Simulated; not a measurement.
`OC(O)CF` → `[CH2]` (triplet) + `OC(O)F`  (formal loss of a carbene)

Gas-phase electronic energies from the program, PBE0-D4/def2-TZVP geometries. CBS: MP2 limit from def2 TZ/QZ plus the TZ coupled-cluster correction, frozen cores. This one scheme is used for every species. Functionals use def2-TZVPP. B3LYP here is the variant with VWN-RPA as its local correlation; programs differ in this. Triplets are unrestricted, without spin–orbit coupling. Each species was taken in one conformer, which may not be the lowest.

`OC(O)CF`:

Cartesian coordinates in Å:
```
O 0.838 -0.731 -1.037
C 0.472 -0.157 0.179
O 0.945 1.154 0.307
C -1.031 -0.116 0.346
F -1.598 0.445 -0.784
H 0.320 -0.292 -1.724
H 0.899 -0.809 0.953
H 1.884 1.144 0.100
H -1.307 0.492 1.210
H -1.422 -1.131 0.450
```

`[CH2]` (triplet):

```xyz
3

C    -0.271   -0.023    0.049
H     0.179   -0.962   -0.234
H     0.092    0.985    0.185
```

`OC(O)F`:

```xyz
7

O     0.406   -1.072   -0.344
C    -0.289   -0.047    0.266
O     0.033    1.189   -0.225
F     0.044   -0.142    1.580
H     0.188   -1.059   -1.281
H    -1.376   -0.150    0.180
H     0.993    1.281   -0.176
```

```
             level  ΔE (kcal/mol)  difference from CCSD(T)/CBS
         r2SCAN-D4           87.7                         -6.7
           PBE0-D4           92.6                         -1.8
          B3LYP-D4           92.4                         -2.0
            B2PLYP           91.6                         -2.8
              PBE0           91.4                         -3.0
SCS-MP2/def2-TZVPP           94.4                          0.0
CCSD(T)/def2-TZVPP           91.2                         -3.2
     HF/def2-QZVPP           58.6                        -35.8
     MP2/CBS(def2)           96.7                          2.3
    CCSD/CBS(def2)           91.8                         -2.6
       CCSD(T)/CBS           94.4                            0
```

Largest T1 diagnostic among the species: 0.011.

From PBE to PBE0 (25 % exact exchange), in def2-TZVPP and without D4, ΔE moves by −2.2 kcal/mol. In def2-TZVPP, CCSD(T) changes the Hartree–Fock value by +32.6 kcal/mol (the triples alone add +2.6 kcal/mol) and MP2 changes it by +35.0 kcal/mol. The D4 term adds +2.2 kcal/mol with B3LYP and +1.2 kcal/mol with PBE0; it sums over pairs of atoms, weighted by their polarisabilities, and B3LYP, whose exchange is more repulsive, gets the larger term.

CCSD(T)/CBS has its own doubt, a few kJ/mol and more with outer-core shells, so smaller differences from it don't rank the levels.

Wall-clock times of runs on species here (3 to 10 atoms): PBE0-D4/def2-TZVPP single point (3 runs), 0.5 to 2.1 s each on 2 to 4 threads; B3LYP-D4/def2-TZVPP single point (3 runs), 0.66 to 3.2 s each on 2 to 4 threads; CCSD(T)/def2-QZVPP single point, 5.5 s on 2 threads; PBE0-D4/def2-TZVP relaxation (3 runs), 2.4 to 18 s each on 2 to 4 threads; PBE0-D4/def2-TZVP vibrational analysis (2 runs), 1.9 to 60 s each on 2 threads; CCSD(T)/def2-TZVPP single point (3 runs), 1 s to 2 min each on 2 to 4 threads. They ran on AMD EPYC 7R13 or Arm Neoverse V1. The hosts were shared, and the program was a development build.
